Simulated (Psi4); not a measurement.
**M06-L/def2-TZVPD (density fitting with cc-pvtz-jkfit, sweep point 4) run of CH2BN (SMILES [H]B([H])C#N)**

What is the vertical ionisation energy of CH2BN at M06-L/def2-TZVPD (density fitting with cc-pvtz-jkfit, sweep point 4)? 

The results are computed with Psi4 1.11.

4 further runs of the same task are left out: 4 that didn't finish.

## Step 1: The molecule

The species is CH2BN (5 atoms), meant as a singlet with charge 0. SMILES: `[H]B([H])C#N`. The coordinates come from a GFN2-xTB relaxation.

Bond lengths: B1–C4 1.511 Å, C4–N5 1.149 Å, B1–H2 1.166 Å, B1–H3 1.166 Å. Angles: B1–C4–N5 180.0°, H2–B1–C4 118.9°, H3–B1–C4 118.9°, H2–B1–H3 122.2°.

## Step 2: A single-point energy at M06-L/def2-TZVPD (density fitting with cc-pvtz-jkfit, sweep point 4)

calc.inp

```
memory 1600 MB

molecule mol {
  B      0.57398541     0.99694391     0.01606267
  H      2.77574312     0.95618252     0.11020883
  H     -0.56364861     2.88372207    -0.05096591
  C     -0.85164287    -1.47702884    -0.02277120
  N     -1.93443704    -3.35981967    -0.05253439
  units au
  symmetry c1
}

set globals {
  basis def2-TZVPD
  reference rks
  puream true
  scf_type df
  dft_radial_points 99
  dft_spherical_points 590
  df_basis_scf cc-pvtz-jkfit
}

e = energy('m06-l')
```

Run with:

```bash
$ psi4 -n 1 calc.inp calc.out
```

calc.out:

```text
[...]
  Running in c1 symmetry.
[...]
  Nuclear repulsion =   46.535006348143220
[...]
  Multiplicity = 1
[...]
  Nalpha       = 10
  Nbeta        = 10
[...]
    Number of basis functions: 129
[...]
   @DF-RKS iter   1:  -118.73838270578129   -6.34008e-01   4.41990e-03 DIIS/ADIIS
[...]
   @DF-RKS iter   8:  -118.90197681331614   -2.37926e-07   8.22414e-07 DIIS
[...]
    Orbital Energies [Eh]
    ---------------------
    Doubly Occupied:
       1A    -14.192568     2A    -10.081069     3A     -6.705952
       4A     -0.882135     5A     -0.587356     6A     -0.423758
       7A     -0.385971     8A     -0.347377     9A     -0.338343
      10A     -0.316258
[...]
  @DF-RKS Final Energy:  -118.90197681331614
   => Energetics <=
    Nuclear Repulsion Energy =             46.5350063481432201
    One-Electron Energy =                -251.1572415965981122
    Two-Electron Energy =                 102.8108808329247665
    DFT Exchange-Correlation Energy =     -17.0906223977860137
    Empirical Dispersion Energy =           0.0000000000000000
    VV10 Nonlocal Energy =                  0.0000000000000000
    Total Energy =                       -118.9019768133161392
[...]
 Multipole Moments:
 ------------------------------------------------------------------------------------
     Multipole            Electronic (a.u.)      Nuclear  (a.u.)        Total (a.u.)
 ------------------------------------------------------------------------------------
 L = 1.  Multiply by 2.5417464519 to convert [e a0] to [Debye]
 Dipole X            :         -0.6661554            1.1688179            0.5026626
 Dipole Y            :         -1.1553469            2.0286781            0.8733311
 Dipole Z            :         -0.0169049            0.0309818            0.0140770
 Magnitude           :                                                    1.0077575
[...]
```

Wall time 44 s (1 thread of Intel Xeon Platinum 8259CL at 2.50GHz (Skylake/Cascade Lake), shared host); peak memory 1 GiB.

## Step 3: The doublet cation, same level

job.dat

```
memory 1600 MB

molecule m {
  1 2
  B      0.57398541     0.99694391     0.01606267
  H      2.77574312     0.95618252     0.11020883
  H     -0.56364861     2.88372207    -0.05096591
  C     -0.85164287    -1.47702884    -0.02277120
  N     -1.93443704    -3.35981967    -0.05253439
  units au
  symmetry c1
}

set globals {
  basis def2-TZVPD
  reference uks
  puream true
  scf_type df
  dft_radial_points 99
  dft_spherical_points 590
  df_basis_scf cc-pvtz-jkfit
  maxiter 150
}

result, w = energy('m06-l', return_wfn=True)
```

Run with:

```bash
$ psi4 -i job.dat -o job.out -n 1
```

job.out:

```text
[...]
  Running in c1 symmetry.
[...]
  Nuclear repulsion =   46.535006348143220
[...]
  Multiplicity = 2
[...]
  Nalpha       = 10
  Nbeta        = 9
[...]
    Number of basis functions: 129
[...]
   @DF-UKS iter   1:  -118.37040132254356   -2.66027e-01   3.23795e-03 ADIIS/DIIS
[...]
   @DF-UKS iter  11:  -118.45553492078369   -4.26064e-08   4.46152e-07 DIIS
[...]
   @S^2 Observed:                7.580086288E-01
[...]
    Orbital Energies [Eh]
    ---------------------
    Alpha Occupied:
       1A    -14.538435     2A    -10.416594     3A     -7.000204
       4A     -1.231196     5A     -0.882145     6A     -0.710461
       7A     -0.696758     8A     -0.657104     9A     -0.642911
      10A     -0.634854
    Alpha Virtual:
      11A     -0.409776    12A     -0.323879    13A     -0.229313
      14A     -0.166527    15A     -0.126422    16A     -0.118516
      17A     -0.111944    18A     -0.093747    19A     -0.081534
      20A     -0.077972    21A     -0.070151    22A     -0.034317
      23A     -0.031879    24A     -0.009451    25A      0.016136
[...]
  @DF-UKS Final Energy:  -118.45553492078369
   => Energetics <=
    Nuclear Repulsion Energy =             46.5350063481432201
    One-Electron Energy =                -244.9663363507869178
    Two-Electron Energy =                  96.7284994022989224
    DFT Exchange-Correlation Energy =     -16.7527043204389123
    Empirical Dispersion Energy =           0.0000000000000000
    VV10 Nonlocal Energy =                  0.0000000000000000
    Total Energy =                       -118.4555349207836912
[...]
 Multipole Moments:
 ------------------------------------------------------------------------------------
     Multipole            Electronic (a.u.)      Nuclear  (a.u.)        Total (a.u.)
 ------------------------------------------------------------------------------------
 L = 1.  Multiply by 2.5417464519 to convert [e a0] to [Debye]
 Dipole X            :         -0.3847859            1.1688179            0.7840320
 Dipole Y            :         -0.6663276            2.0286781            1.3623504
 Dipole Z            :         -0.0093876            0.0309818            0.0215942
 Magnitude           :                                                    1.5719959
[...]
```

It took 86 s on 1 thread of Intel Xeon Platinum 8259CL at 2.50GHz (Skylake/Cascade Lake), shared host; peak memory 1 GiB.

## Step 4: What came out

Level: M06-L/def2-TZVPD (density fitting with cc-pvtz-jkfit, sweep point 4).

```
                                          quantity          value
                       singlet CH2BN: total energy  -118.90198 Eh
                      singlet CH2BN: dipole moment         2.56 D
                        singlet CH2BN: HOMO energy       -8.61 eV
                        singlet CH2BN: LUMO energy       -3.79 eV
                      singlet CH2BN: HOMO–LUMO gap        4.82 eV
                      doublet cation: total energy  -118.45553 Eh
doublet cation: HOMO energy (highest over α and β)      -17.04 eV
 doublet cation: LUMO energy (lowest over α and β)      -15.66 eV
                              doublet cation: ⟨S²⟩          0.758
vertical ionisation energy (to the doublet cation)      12.148 eV
```

What this shows: Removing an electron at fixed nuclei costs 12.15 eV (280 kcal/mol). −ε(HOMO) before ionisation, 8.61 eV, is 3.54 eV below this ionisation energy.
